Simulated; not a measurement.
Input for the program: R-CCSD(T)/aug-cc-pV(T+d)Z on H2S (SMILES S) with ghost functions, monomers drawn apart or pushed together. Files ending in .json are basis or fitting sets from the Basis Set Exchange.

Input:
```yaml
crystal:
  periodic: [false, false, false]
  atoms:
    - {symbol: S, position_ang: [0.98541211, -0.42521800, 3.40537709]}
    - {symbol: H, position_ang: [0.33159998, -0.33349703, 2.23075132]}
    - {symbol: H, position_ang: [-0.09512864, -0.90304361, 4.04252868]}
basis:
  gaussian:
    orbitals: aug-cc-pV_T+d_Z.json
    ghost_atoms:
      - {symbol: S, position_ang: [-0.53155275, -0.17018157, -0.04665556]}
      - {symbol: H, position_ang: [0.13573610, 0.98160321, -0.22418310]}
      - {symbol: H, position_ang: [0.51172388, -0.91038140, -0.45542563]}
magnetization: {spin_polarized: false}
correlation: {method: ccsd_t, electrons: outside_noble_gas}
scf: {lower_state_search: off}
```

The log:

```
WARN dft: RAYON_NUM_THREADS=1 ignored (pool sized by the plan → 1); use --threads N
Functional definition: HF
these checks for a lower state are left out or cut short: stability, starts, cluster_reference, orbital_swaps, neighbouring_geometries, increment
integrals: 0.85 GiB planned
1124 factors; integrals over basis functions are off by at most 1.1e-3 eV
mean field: 0.45 GiB planned
mean field evaluation 1: about -10849.0286 eV, gradient 1.1e1 eV
mean field evaluation 2: about -10849.0301 eV, gradient 1.1e1 eV
mean field evaluation 4: about -10849.5942 eV, gradient 1.4e0 eV
mean field evaluation 8: about -10849.6091 eV, gradient 2.6e-5 eV
mean field -10849.60907414 eV, -398.7157793456 hartree, gradient 2.6e-6 eV, S^2 0.000000; 0 other end points of the search recorded, 0 dependent functions left out
5 core orbitals not correlated
reference -10849.60907414 eV, -398.7157793456 hartree; 4, 4 occupied and 193, 193 virtual orbitals, 1124 factors
second order -5.31572794 eV of doubles, -0.00000000 eV of singles
coupled cluster: 0.91 GiB planned
cycle   1  -5.78744635 eV  change   -4.7e-1 eV  update   5.0e-2
cycle   2  -5.95831655 eV  change   -1.7e-1 eV  update   1.6e-2
cycle   3  -5.96928440 eV  change   -1.1e-2 eV  update   4.3e-3
cycle   4  -5.96829210 eV  change    9.9e-4 eV  update   1.3e-3
cycle   5  -5.96782455 eV  change    4.7e-4 eV  update   3.3e-4
cycle   6  -5.96775079 eV  change    7.4e-5 eV  update   1.1e-4
cycle   7  -5.96775286 eV  change   -2.1e-6 eV  update   3.6e-5
cycle   8  -5.96775325 eV  change   -3.9e-7 eV  update   1.3e-5
cycle   9  -5.96775061 eV  change    2.6e-6 eV  update   4.2e-6
perturbative correction -0.23765568 eV, -0.0087336851 hartree
Total energy: -10855.81448044 eV, -398.9438238208 hartree
Checks for a lower state left out: stability, starts, cluster_reference, orbital_swaps, neighbouring_geometries, increment
```

The calculation finished and met its thresholds.

Cost: around 3 core-minutes (rough).
